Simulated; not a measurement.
Born–Oppenheimer molecular dynamics of C$_{2}$H$_{4}$FNO (9 atoms, charge 0, multiplicity 1). It starts from a relaxed structure.

The calculation used UKS B3LYP/STO-3G.

* ensemble: NVT, Langevin thermostat
* time step: 0.25 fs
* steps asked: 289
* set temperature: 1500 K
* friction: 0.001 /fs
* seed: 665807

First frame:

```xyz
9
Properties=species:S:1:pos:R:3
O -1.663 0.151 1.187
C -0.506 0.624 1.159
N 0.554 0.140 0.301
C 0.196 -0.674 -0.903
F -0.111 0.123 -2.023
H -0.108 1.429 1.837
H 1.357 0.799 0.166
H -0.688 -1.289 -0.597
H 1.058 -1.350 -1.142
```

What does the run give?

All steps were run.

- steps done: 289
- time covered: 72.25 fs
- mean temperature over the second half: 783 K
- spread of the potential energy over the second half: 19.5 meV per atom
- mean potential energy of the second half above the start: 101.1 meV per atom

The mean temperature of the second half is 48 % below the set value. A run of 0.072 ps of so small a system gives no equilibrium averages. Limits of this set-up: minimal basis.

What happens to the structure?

The same pairs are bonded in the first frame and the last. Pairs count as bonded within 1.25 times the sum of covalent radii (0.12 Å more for H–H). This is one draw of velocities; another would differ in detail.

How do temperature and energy run in time?


```csv
time (fs),T (K),potential energy less start (eV)
0,1333,0.000
3.5,834,0.597
7,563,0.891
10.5,1093,0.304
14,905,0.602
17.5,532,1.037
21,944,0.567
24.5,932,0.609
28,629,1.006
31.5,1037,0.572
35,811,0.821
38.5,494,1.174
42,919,0.737
45.5,760,0.960
49,558,1.235
52.5,1113,0.641
56,1041,0.660
59.5,610,1.075
63,799,0.856
66.5,857,0.768
70,850,0.796
```

Run time: 9.4 min on 1 thread of AMD EPYC 7R43 64-Core Processor (Zen 3), with other jobs on the host, peak memory 0.13 GiB.
